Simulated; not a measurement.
Two isomers of C4H5F: A = `CC1=C(F)C1`, B = `C=C=CCF`.

Gas-phase electronic energies from the program, PBE0-D4/def2-TZVP geometries. CCSD(T)/CBS is the MP2 limit (def2-TZVPP, def2-QZVPP) plus CCSD(T) − MP2 in def2-TZVPP, frozen cores. Functionals use def2-TZVPP. B3LYP here is the variant with VWN-RPA as its local correlation; programs differ in this. Each species was taken in one conformer, which may not be the lowest.

**Question.** Which is lower in electronic energy at CCSD(T)/CBS, and by how much? (Estimate.)

**Answer.** Computed: B, by 89.1 kJ/mol.

**Question.** Give E(B) − E(A) in kJ/mol with BLYP-D4, B3LYP-D4, HF/def2-TZVPP, PBE-D4, r2SCAN-D4, PBE0-D4, B3LYP. (An estimate is asked.)

**Answer.** The program gave: BLYP-D4 -101.4, B3LYP-D4 -96.7, HF/def2-TZVPP -108.3, PBE-D4 -74.0, r2SCAN-D4 -83.2, PBE0-D4 -71.1, B3LYP -97.3. None reverses the order clearly.

**Question.** Does the order hold for the free energy at 298.15 K (harmonic terms from PBE0-D4)? (Estimate.)

**Answer.** The calculation gave: Yes: G(B) − G(A) = -91.2 kJ/mol, for one conformer each.

Largest T1 diagnostic: 0.012.

From r2SCAN to r2SCAN0 (25 % exact exchange), in def2-TZVPP and without D4, E(B) − E(A) moves by +5.6 kJ/mol. At CCSD(T), def2-SVP lies +17.6 kJ/mol from the extrapolated value and def2-TZVPP +1.2 kJ/mol.

Wall times of runs on species here (10 atoms): BLYP-D4/def2-TZVPP single point (2 runs), 1.5 to 2.6 s each; B3LYP-D4/def2-TZVPP single point (2 runs), 3.2 to 5.5 s each; MP2/def2-QZVPP single point (2 runs), 19 to 28 s each; PBE0-D4/def2-TZVP vibrational analysis (2 runs), 1.7 to 3.1 min each. They ran on 2 to 4 threads of Arm Neoverse V1 (where recorded). Some hosts were shared with other jobs. The program was a development build.
